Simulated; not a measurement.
C3H4O2 can be A, `OC#CCO`, or B, `O=C1CCO1`.

Gas-phase electronic energies from the program, PBE0-D4/def2-TZVP geometries. CBS: MP2 limit from def2 TZ/QZ plus the TZ coupled-cluster correction, frozen cores. DFT in def2-TZVPP. B3LYP here is the variant with VWN-RPA as its local correlation; programs differ in this. Each species was taken in one conformer, which may not be the lowest.

A:

```xyz
9

O    -2.6928   -0.4461   -0.2967
C    -1.4413   -0.1165   -0.1493
C    -0.2810    0.1846   -0.0830
C     1.1371    0.5098   -0.0163
O     1.9560   -0.5676    0.3938
H    -3.1432   -0.4303    0.5560
H     1.3045    1.3075    0.7117
H     1.4570    0.8966   -0.9939
H     1.7037   -1.3379   -0.1223
```

B:

```xyz
9

O    -1.8000    1.0709   -1.0531
C    -0.9753    0.4727   -0.4518
C     0.5378    0.3522   -0.4263
C     0.2664   -0.6467    0.6937
O    -1.1651   -0.4285    0.5549
H     0.9654   -0.0470   -1.3449
H     1.0497    1.2723   -0.1473
H     0.5178   -1.6862    0.4853
H     0.6033   -0.3597    1.6895
```

(1) Which isomer does CCSD(T)/CBS put lower? Give the gap. (Estimate.)

(2) Give E(B) − E(A) in kcal/mol with CCSD(T)/def2-SVP, CCSD(T)/def2-TZVPP, CCSD/def2-TZVPP, B3LYP-D4, MP2/def2-TZVPP, r2SCAN-D4, LDA (SPW92). (Estimate.)

(3) Does the order hold for the free energy at 298.15 K (harmonic terms from PBE0-D4)? (Best estimate.)

Largest T1 diagnostic: 0.015.

## Answers

(1) The program gave: B, by 47.6 kcal/mol.

(2) The calculation gave: CCSD(T)/def2-SVP -52.8, CCSD(T)/def2-TZVPP -49.4, CCSD/def2-TZVPP -48.5, B3LYP-D4 -48.0, MP2/def2-TZVPP -48.5, r2SCAN-D4 -52.8, LDA (SPW92) -53.3. None reverses the order clearly.

(3) The program gave: Yes: G(B) − G(A) = -44.8 kcal/mol, for one conformer each.

In def2-TZVPP, CCSD(T) changes the Hartree–Fock value by −2.0 kcal/mol (the triples alone add −0.8 kcal/mol) and MP2 changes it by −1.2 kcal/mol. From BLYP to BHLYP (50 % exact exchange), in def2-TZVPP and without D4, E(B) − E(A) moves by −1.4 kcal/mol.

Wall times of runs on species here (9 atoms): PBE0-D4/def2-TZVPP single point (2 runs), 1.6 to 2.9 s each; B3LYP-D4/def2-TZVPP single point (2 runs), 2.5 to 4.6 s each; CCSD(T)/def2-SVP single point (2 runs), 2.7 to 5.5 s each; PBE0-D4/def2-TZVP relaxation (2 runs), 13 to 34 s each; CCSD(T)/def2-TZVPP single point (2 runs), 62 s to 2 min each; PBE0-D4/def2-TZVP vibrational analysis (2 runs), 71 s to 2.1 min each. They ran on 2 to 4 threads of Arm Neoverse V1. The hosts were shared with other jobs. The program was a development build.
